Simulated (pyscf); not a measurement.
Routes from Cl–GeH₂–Cl

Candidate steps break at most two bonds and form at most two. Each was searched with GFN2-xTB (tblite) first. Optimised with ωB97X-D3(BJ)/def2-SVP in PySCF. Energies: ωB97M-D3(BJ)/def2-TZVP, kcal/mol, from the reactant's lowest minimum found, singlet surface; ΔG‡ with ideal gas, 1 atm, RRHO with modes under 100 cm⁻¹ raised to 100, one conformer, R ln 2 for chiral ones without a mode under 150 cm⁻¹.

```tsv
products	type	ΔE‡	ΔE	ΔG‡ 298 K	ΔG‡ 900 K	ν‡ (cm⁻¹)
HCl + Cl–GeH: [singlet]	1,1-elimination	56.5	+41.8	53.0	51.3	1164i
Cl–Ge:–Cl [singlet] + H₂	1,1-elimination	69.2	+13.4	66.1	65.4	1550i
GeH₂ [singlet] + Cl–Cl	1,1-elimination	116.3	+112.4	113.2	111.1	254i
```

Row 1: On the product side the descent ends in a bound adduct (not fully relaxed), 8.0 kcal/mol under the separated species and 19.9 kcal/mol under the saddle at ωB97X-D3(BJ)/def2-TZVP. Row 3: On the product side the descent ends in an adduct with a Cl–Ge contact, 8.9 kcal/mol under the separated species and 10.0 kcal/mol under the saddle at ωB97X-D3(BJ)/def2-TZVP. 

Plain bond fissions and candidates not yet searched are not listed, and one of them may be faster. Each barrier is that of the saddle found; lower ones may exist. A restricted solution here is unstable towards spin polarisation, so biradical character is likely and single-reference numbers are less safe. Elements up to Kr have no core potential and no relativistic terms here.
